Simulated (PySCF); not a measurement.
**C6H10 (1-Hexyne): levels of theory compared**

We compute a comparison of 6 runs (B3LYP/6-31G*, CAM-B3LYP/6-31G*, r2SCAN/6-31G*, revPBE/6-31G*, wB97X/6-31G*, SCS-MP2/6-31G*) of C6H10 (1-Hexyne). 

The results are computed with PySCF 2.14.0.

1 further run of the same task is left out (set aside as unsound or not needed).

### Step 1. Starting point

C6H10 has 16 atoms, charge 0, and is taken as a singlet. SMILES: `C#CCCCC`. The C4–C5 distance was set to 3.357 Å, away from the relaxed value. At this shape a bond of the SMILES string is far longer than usual.

Bond lengths: C1–C2 1.197 Å, C2–C3 1.449 Å, C3–C4 1.533 Å, C5–C6 1.524 Å, C1–H7 1.048 Å, C3–H8 1.094 Å, C3–H9 1.094 Å, C4–H10 1.093 Å, C4–H11 1.093 Å, C5–H12 1.092 Å, C5–H13 1.093 Å, C6–H14 1.088 Å, C6–H15 1.088 Å, C6–H16 1.088 Å. Some angles: C1–C2–C3 179.4°, C2–C3–C4 112.0°, C2–C1–H7 179.2°, C2–C3–H8 108.6°, C2–C3–H9 108.7°, C4–C3–H8 109.7°, C4–C3–H9 109.7°, C3–C4–H10 108.8°, C3–C4–H11 109.2°, C5–C6–H14 110.6°.

### Step 2. The energy at B3LYP/6-31G(d) (spherical functions) (run 1)

Contents of start.xyz:

```xyz
16
C6H10
C      3.273440    -1.109183    -1.814206
C      2.698650    -1.780763    -1.007776
C      1.996350    -2.601033    -0.041676
C      0.475870    -2.515563    -0.214336
C     -0.693650     0.568000     0.415480
C     -2.206440     0.642580     0.250090
H      3.783690    -0.513793    -2.510106
H      2.323440    -3.638343    -0.162376
H      2.272150    -2.272043     0.964994
H      0.004220    -3.229123     0.465994
H      0.212930    -2.801123    -1.235656
H     -0.214220     1.276340    -0.263760
H     -0.426750     0.854490     1.435990
H     -2.492470     0.385910    -0.767610
H     -2.700170    -0.050230     0.928790
H     -2.565760     1.646400     0.464340
```

Contents of input.py:

```python
from pyscf import gto, dft

mol = gto.M(
    atom='start.xyz',
    verbose=3,
    basis='6-31g*',
    max_memory=1860,
)

ks = dft.RKS(mol)
ks.xc = 'b3lyp'
ks.conv_tol = 1e-10
ks.grids.level = 5
ks.kernel()
if not ks.converged:
    ks = ks.newton().run(ks.mo_coeff, ks.mo_occ)

e_tot = ks.e_tot
print(f'total energy: {e_tot:.8f} hartree')
```

On the command line:

```console
OMP_NUM_THREADS=1 python input.py
```

The program printed:

```text
converged SCF energy = -234.392622918377
total energy: -234.39262292 hartree
```

It took 42 s on 1 thread of Arm Neoverse V2, shared host; peak memory 0.55 GiB.

### Step 3. The energy at CAM-B3LYP/6-31G(d) (spherical functions) (run 2)

Contents of job.py:

```python
from pyscf import gto, dft

mol = gto.M(
    atom='''
C        3.273440      -1.109183      -1.814206
C        2.698650      -1.780763      -1.007776
C        1.996350      -2.601033      -0.041676
C        0.475870      -2.515563      -0.214336
C       -0.693650       0.568000       0.415480
C       -2.206440       0.642580       0.250090
H        3.783690      -0.513793      -2.510106
H        2.323440      -3.638343      -0.162376
H        2.272150      -2.272043       0.964994
H        0.004220      -3.229123       0.465994
H        0.212930      -2.801123      -1.235656
H       -0.214220       1.276340      -0.263760
H       -0.426750       0.854490       1.435990
H       -2.492470       0.385910      -0.767610
H       -2.700170      -0.050230       0.928790
H       -2.565760       1.646400       0.464340
''',
    basis='6-31g*',
    verbose=3,
    max_memory=1860,
    spin=0,
)

calc0 = dft.RKS(mol, xc='cam-b3lyp')
calc0.conv_tol = 1e-10
calc0.grids.level = 5
calc0.kernel()
if not calc0.converged:
    calc0 = calc0.newton().run(calc0.mo_coeff, calc0.mo_occ)

etot = calc0.e_tot
print(f'total energy: {etot:.8f} hartree')
```

On the command line:

```console
OMP_NUM_THREADS=1 python job.py
```

The program printed:

```text
converged SCF energy = -234.217226408335
total energy: -234.21722641 hartree
```

Run time: 58 s. Hardware: 1 thread of Arm Neoverse V2, shared host; peak memory 0.55 GiB.

Runs 3 to 5 aren't shown in full; the table further down has their settings and results.

### Step 4. A single-point energy at SCS-MP2/6-31G(d) (spherical functions) (run 6)

Contents of run.py:

```python
from pyscf import gto, mp

molecule = gto.M(
    atom='''
C      6.185905    -2.096052    -3.428352
C      5.099709    -3.365154    -1.904421
C      3.772555    -4.915240    -0.078756
C      0.899264    -4.753725    -0.405036
C     -1.310809     1.073364     0.785143
C     -4.169567     1.214300     0.472602
H      7.150138    -0.970928    -4.743413
H      4.390665    -6.875472    -0.306846
H      4.293741    -4.293539     1.823574
H      0.007975    -6.102158     0.880601
H      0.402379    -5.293355    -2.335051
H     -0.404817     2.411933    -0.498434
H     -0.806441     1.614752     2.713628
H     -4.710086     0.729264    -1.450573
H     -5.102582    -0.094921     1.755159
H     -4.848584     3.111245     0.877475
''',
    basis='6-31g*',
    max_memory=1860,
    unit='bohr',
    spin=0,
    verbose=4,
)

mf = molecule.RHF()
mf.conv_tol = 1e-10
mf.kernel()
if not mf.converged:
    mf = mf.newton().run(mf.mo_coeff, mf.mo_occ)

pt = mp.MP2(mf, frozen=6).run()
e_tot = mf.e_tot + 1.2 * pt.e_corr_os + pt.e_corr_ss / 3
print('Final energy', e_tot)
```

On the command line:

```console
OMP_NUM_THREADS=1 python run.py
```

The program printed:

```text
PySCF version 2.14.0

[... 76 lines left out ...]
converged SCF energy = -232.713922700832
[... 1 line left out ...]
******** <class 'pyscf.mp.mp2.RMP2'> ********
nocc = 17, nmo = 98
frozen orbitals 6
E(RMP2) = -233.529006276827  E_corr = -0.815083575994968
E(SCS-RMP2) = -233.529910246874  E_corr = -0.815987546042501
E_corr(same-spin) = -0.187053167482455
E_corr(oppo-spin) = -0.628030408512514
Final energy -233.52991024687432
```

Wall time 3.3 s (1 thread of Arm Neoverse V2, shared host); peak memory 0.3 GiB.

### Step 5. Overview of the runs

| run | level | integration grid | frozen core orbitals | energy (Eh) | dipole moment (D) of the reference | HOMO energy (eV) | LUMO energy (eV) | wall time |
| --- | --- | --- | --- | --- | --- | --- | --- | --- |
| 1 | B3LYP/6-31G* (spherical functions) | 5 | – | -234.392623 | 0.86 | -5.23 | -3.00 | 42 s |
| 2 | CAM-B3LYP/6-31G* (spherical functions) | 5 | – | -234.217226 | 0.91 | -6.40 | -1.91 | 58 s |
| 3 | r2SCAN/6-31G* (spherical functions) | 5 | – | -234.227299 | 0.90 | -4.81 | -3.55 | 97 s |
| 4 | revPBE/6-31G* (spherical functions) | 5 | – | -234.330962 | 0.86 | -4.59 | -3.47 | 53 s |
| 5 | wB97X/6-31G* (spherical functions) | 5 | – | -234.290726 | 0.94 | -7.25 | -1.10 | 56 s |
| 6 | SCS-MP2/6-31G* (spherical functions) | – | 6 | -233.529910 | 1.14 | -6.63 | 0.26 | 3.3 s |

### Step 6. Summary of results

```
                                          quantity          value
                               run 6: total energy  -233.52991 Eh
       run 6: dipole moment (Hartree–Fock density)         1.14 D
        run 6: HOMO energy (Hartree–Fock orbitals)       -6.63 eV
        run 6: LUMO energy (Hartree–Fock orbitals)        0.26 eV
      run 6: HOMO–LUMO gap (Hartree–Fock orbitals)        6.89 eV
run 6: correlation energy (6 core orbitals frozen)     -816.0 mEh
```

What this shows: Over runs 1, 2, 3, 4, 5 the dipole moment (its size) runs from 0.86 D (revPBE/6-31G*) to 0.94 D (wB97X/6-31G*). Over runs 1, 2, 3, 4, 5 the HOMO–LUMO gap runs from 1.13 eV (revPBE/6-31G*) to 6.15 eV (wB97X/6-31G*). Totals of different functionals can't be ranked against each other. In runs 1, 2, 3, 4, 5, 6 a closed-shell determinant meets a far-stretched bond, which it describes badly. All runs together took 5.2 min, the longest 97 s.
